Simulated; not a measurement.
Input (PBE0/def2-TZVP):

Input:
```yaml
crystal:
  periodic: [false, false, false]
  atoms:
    - {symbol: S, position_ang: [-0.00000000, -0.00000000, -0.07936290]}
    - {symbol: H, position_ang: [0.00000000, 0.00000000, 1.26980637]}
basis:
  gaussian:
    orbitals: def2-TZVP
hamiltonian:
  xc: {name: PBE0}
total_charge: -1
```

Output:

```
Functional definition: PBE0
integrals: 0.00 GiB planned
315 factors; their error is unknown
mean field: 0.08 GiB planned
mean field evaluation 1: about -10848.4147 eV, gradient 1.2e1 eV
mean field evaluation 2: about -10848.4649 eV, gradient 1.1e1 eV
mean field evaluation 4: about -10848.6837 eV, gradient 2.2e-1 eV
mean field evaluation 8: about -10848.7089 eV, gradient 1.2e-3 eV
mean field -10848.70889930 eV, -398.6826985303 hartree, gradient 9.2e-6 eV, S^2 0.000000; 0 other end points of the search recorded, 0 dependent functions left out
reference -10848.70891640 eV, -398.6826991586 hartree; 9, 9 occupied and 34, 34 virtual orbitals, 315 factors
Total energy: -10848.70891640 eV, -398.6826991586 hartree
```
